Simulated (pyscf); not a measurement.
H₃C–Zn–CH₃ + H₂O → CH₄ + H₃C–Zn–OH, a four-centre exchange (singlet surface; C–Zn, H–O broken, C–H, O–Zn formed). Single points on ωB97X-D3(BJ)/def2-SVP structures (PySCF, gas phase). Energies in kcal/mol from the separated reactants.

Small-basis levels: PySCF, no dispersion term, spherical d functions. AM1 to PM7: differences of heats of formation from MOPAC, which are fitted to 298 K values and so differ in kind from electronic energies by zero-point and thermal terms. Cost: rough CPU time at the saddle relative to B3LYP/6-31G*+LANL2DZ, from one job on a shared machine.

```
level                    barrier  reaction energy        cost
-----------------------  -------  ---------------  ----------
HF/3-21G                    33.9            -33.5        0.06
MP2/6-31G*+LANL2DZ          41.1            -26.5        0.09
SVWN5/6-31G*+LANL2DZ        19.4            -24.0         0.9
BP86/6-31G*+LANL2DZ         30.7            -25.1           1
PBE/6-31G*+LANL2DZ          29.1            -25.1           1
B3LYP/STO-3G                66.7            -54.2           –
B3LYP/3-21G                 22.5            -37.7         0.7
B3LYP/LANL2DZ               34.3            -29.5         0.8
B3LYP/6-31G*+LANL2DZ        35.1            -26.2           1
M06-2X/6-31G*+LANL2DZ       30.6            -23.1           3
B3LYP/6-311+G**+LANL2DZ     36.7            -19.3           2
PM3                         66.5            +13.1           –
ωB97M-D3(BJ)/def2-TZVP      41.7            -16.9           –
```

Against the last row the barrier runs from -22.4 (SVWN5/6-31G*+LANL2DZ) to +24.9 kcal/mol (B3LYP/STO-3G). ωB97M-D3(BJ)/def2-TZVP has limits of its own. On the reactant side the descent ends in a complex, 6.9 kcal/mol under the separated species and 49.2 kcal/mol under the saddle at ωB97X-D3(BJ)/def2-TZVP. This is the saddle that the search found; another between the same sides may lie lower. In the def2 sets elements up to Kr have no core potential.
